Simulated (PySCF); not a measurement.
# C2N2 (bisisocyanide): levels of theory compared

We compute a comparison of 6 runs (B2PLYP/cc-pVTZ, B3LYP/cc-pVTZ, M06-2X/cc-pVTZ, TPSS/cc-pVTZ, r2SCAN/cc-pVTZ, revPBE/cc-pVTZ) of C2N2 (bisisocyanide). 

The calculation is run with PySCF 2.14.0.

1 further run of the same task is left out (set aside as unsound or not needed).

## Step 1: The molecule

C2N2 has 4 atoms, charge 0, and is taken as a singlet. SMILES: `[C-]#[N+][N+]#[C-]`. Geometry: relaxed at PBE0-D4/def2-TZVP.

Bond lengths: C1–N2 1.175 Å, N2–N3 1.265 Å, N3–C4 1.175 Å. Angles: C1–N2–N3 180.0°, N2–N3–C4 180.0°.

## Step 2: A single-point energy at B2PLYP/cc-pVTZ (run 1)

input.py reads:

```python
# bisisocyanide
from pyscf import gto, dft, mp

mol = gto.M(
    atom='C -0.612040 1.680100 0.265350; N -0.214170 0.587980 0.092870; N 0.214200 -0.587980 -0.092860; C 0.612010 -1.680110 -0.265370',
    charge=0,
    max_memory=1860,
    verbose=3,
    basis='cc-pvtz',
)

myscf = dft.RKS(mol, xc='0.53*HF + 0.47*B88, 0.73*LYP')
myscf.conv_tol = 1e-10
myscf.grids.level = 5
myscf.kernel()
if not myscf.converged:
    myscf = myscf.newton().run(myscf.mo_coeff, myscf.mo_occ)

pt = mp.MP2(myscf, frozen=4).run()
e_final = myscf.e_tot + 0.27 * pt.e_corr
print('PT2 part  %.8f' % (0.27 * pt.e_corr))
print(f'total energy: {e_final:.8f} hartree')
```

Command:

```bash
$ OMP_NUM_THREADS=1 python input.py
```

What it wrote:

```text
converged SCF energy = -185.254391839796
E(RMP2) = -186.055367092343  E_corr = -0.800975252547386
E(SCS-RMP2) = -186.03470921945  E_corr = -0.780317379654032
PT2 part  -0.21626332
total energy: -185.47065516 hartree
```

Wall time 14 s (1 thread of Arm Neoverse V2, shared host); peak memory 0.64 GiB.

## Step 3: The energy at B3LYP/cc-pVTZ (run 2)

job.py reads:

```python
from pyscf import gto, dft

mol = gto.M(
    atom=[
    ('C', (-0.612040, 1.680100, 0.265350)),
    ('N', (-0.214170, 0.587980, 0.092870)),
    ('N', (0.214200, -0.587980, -0.092860)),
    ('C', (0.612010, -1.680110, -0.265370)),
],
    verbose=3,
    spin=0,
    basis='cc-pvtz',
    max_memory=1860,
    charge=0,
)

ks = dft.RKS(mol)
ks.xc = 'b3lyp'
ks.grids.level = 5
ks.conv_tol = 1e-10
ks.kernel()
if not ks.converged:
    ks = ks.newton().run(ks.mo_coeff, ks.mo_occ)

e_final = ks.e_tot
print('E = %.10f Eh' % e_final)
```

Command:

```bash
$ OMP_NUM_THREADS=1 python job.py
```

What it wrote:

```text
converged SCF energy = -185.610929661531
E = -185.6109296615 Eh
```

Wall time 15 s (1 thread of Arm Neoverse V2, shared host); peak memory 0.64 GiB.

Run 3 isn't shown in full; the table further down has it.

## Step 4: A single-point energy at TPSS/cc-pVTZ (run 4)

run.py reads:

```python
from pyscf import gto, dft

mol = gto.Mole()
mol.atom = '''
C       -0.612040       1.680100       0.265350
N       -0.214170       0.587980       0.092870
N        0.214200      -0.587980      -0.092860
C        0.612010      -1.680110      -0.265370
'''
mol.basis = 'cc-pvtz'
mol.charge = 0
mol.spin = 0
mol.verbose = 3
mol.max_memory = 1860
mol.build()

mf = dft.RKS(mol, xc='tpss')
mf.conv_tol = 1e-10
mf.grids.level = 5
mf.kernel()
if not mf.converged:
    mf = mf.newton().run(mf.mo_coeff, mf.mo_occ)

e_final = mf.e_tot
print('E(%s) = %.9f' % ('TPSS', e_final))
```

Command:

```bash
$ OMP_NUM_THREADS=1 python run.py
```

What it wrote:

```text
converged SCF energy = -185.641961158124
E(TPSS) = -185.641961158
```

Run time: 32 s. Hardware: 1 thread of Arm Neoverse V2, shared host; peak memory 0.71 GiB.

Run 5 isn't shown in full; the table further down has it.

## Step 5: A single-point energy at revPBE/cc-pVTZ (run 6)

calc.py reads:

```python
from pyscf import gto, dft

mol = gto.Mole()
mol.atom = '''
C       -0.612040       1.680100       0.265350
N       -0.214170       0.587980       0.092870
N        0.214200      -0.587980      -0.092860
C        0.612010      -1.680110      -0.265370
'''
mol.verbose = 3
mol.spin = 0
mol.max_memory = 1860
mol.basis = 'cc-pvtz'
mol.build()

calc0 = dft.RKS(mol)
calc0.xc = 'revpbe'
calc0.conv_tol = 1e-10
calc0.grids.level = 5
calc0.kernel()
if not calc0.converged:
    calc0 = calc0.newton().run(calc0.mo_coeff, calc0.mo_occ)

energy = calc0.e_tot
print('E = %.10f Eh' % energy)
```

Command:

```bash
$ OMP_NUM_THREADS=1 python calc.py
```

What it wrote:

```text
converged SCF energy = -185.566974390984
E = -185.5669743910 Eh
```

It took 14 s on 1 thread of Arm Neoverse V2, shared host; peak memory 0.64 GiB.

## Step 6: All runs side by side

| run | level | frozen core orbitals | energy (Eh) | dipole moment (D) | HOMO energy (eV) | LUMO energy (eV) | wall time |
| --- | --- | --- | --- | --- | --- | --- | --- |
| 1 | B2PLYP/cc-pVTZ | 4 | -185.470655 | 0.00 | -11.33 | -0.30 | 14 s |
| 2 | B3LYP/cc-pVTZ | – | -185.610930 | 0.00 | -9.78 | -2.14 | 15 s |
| 3 | M06-2X/cc-pVTZ | – | -185.547662 | 0.00 | -11.55 | -0.83 | 30 s |
| 4 | TPSS/cc-pVTZ | – | -185.641961 | 0.00 | -8.63 | -2.81 | 32 s |
| 5 | r2SCAN/cc-pVTZ | – | -185.502465 | 0.00 | -8.85 | -2.79 | 32 s |
| 6 | revPBE/cc-pVTZ | – | -185.566974 | 0.00 | -8.35 | -2.89 | 14 s |

## Step 7: What came out

```
            quantity          value
 run 6: total energy  -185.56697 Eh
run 6: dipole moment         0.00 D
  run 6: HOMO energy       -8.35 eV
  run 6: LUMO energy       -2.89 eV
run 6: HOMO–LUMO gap        5.46 eV
```

The HOMO–LUMO gap runs from 5.46 eV (revPBE/cc-pVTZ) to 11.03 eV (B2PLYP/cc-pVTZ). A double hybrid's value is that of its SCF part. Totals of different functionals can't be ranked against each other. All runs together took 2.3 min, the longest 32 s.
